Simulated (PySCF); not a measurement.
A mixed set of molecules. Computed with PySCF, TDDFT CAM-B3LYP/def2-SVPD, vertical, gas phase, core orbitals frozen in the response. Geometries: PBE0-D3(BJ)/def2-SVP; one conformer of each isolated species. Triplets are in the Tamm–Dancoff approximation. Atoms past krypton carry core potentials; spin–orbit coupling is left out. Ions are computed without counter-ions or solvent.

Question: Rank by computed S1–T1 gap, lowest first.
A. `[F][Ti]([F])([F])[F]`
B. `[O+]#[C-]->[Ru+2]1234(<-[C-]#[O+])(<-[CH-]=[OH+])<-[cH]5[cH]->1[cH]->2[cH-]->3[cH]->45`
C. `N#[N+][O-]`
D. `Cl[C@@H]1[C@@H]2C=CC[C@H]12`
E. `C#CCC(=C)CCl`

Answer: A (0.28 eV), B (0.57 eV), C (1.11 eV), E (2.14 eV), D (2.32 eV).

| SMILES | S1−T1 (eV) | S1 (eV) | T1 (eV) | S1 mainly | T1 mainly | f(S1) |
| --- | --- | --- | --- | --- | --- | --- |
| [F][Ti]([F])([F])[F] | 0.28 | 7.52 | 7.24 | H-2/H-1/H→L/L+1 (≥92%) | H-2/H-1/H→L/L+1 (≥80%) | 0.000 |
| [O+]#[C-]->[Ru+2]1234(<-[C-]#[O+])(<-[CH-]=[OH+])<-[cH]5[cH]->1[cH]->2[cH-]->3[cH]->45 | 0.57 | 4.30 | 3.73 | H→L (93%) | H-1→L (83%) | 0.000 |
| N#[N+][O-] | 1.11 | 6.59 | 5.48 | H-1/H→L/L+1 (≥93%) | H-1/H→L/L+1 (≥91%) | 0.000 |
| C#CCC(=C)CCl | 2.14 | 6.36 | 4.23 | H-1→L (34%) | H→L (64%) | 0.000 |
| Cl[C@@H]1[C@@H]2C=CC[C@H]12 | 2.32 | 6.37 | 4.05 | H→L (94%) | H→L (78%) | 0.119 |

H and L stand for HOMO and LUMO. A slash joins orbitals within 0.01 eV of each other, whose weights are summed (≥ marks a lower bound). For `[O+]#[C-]->[Ru+2]1234(<-[C-]#[O+])(<-[CH-]=[OH+])<-[cH]5[cH]->1[cH]->2[cH-]->3[cH]->45` and `C#CCC(=C)CCl` the leading configurations of S1 and T1 differ. Singlets come from full response and triplets from the Tamm–Dancoff approximation.

Cost: 5 timed runs behind this (TDDFT CAM-B3LYP/def2-SVPD; inputs of 3 to 19 atoms) took 3.1 s to 4.4 min of wall time each (median 3.5 min), on one thread of Arm Neoverse V1 or Intel Xeon Platinum 8488C (where recorded). Some hosts were shared with other jobs.
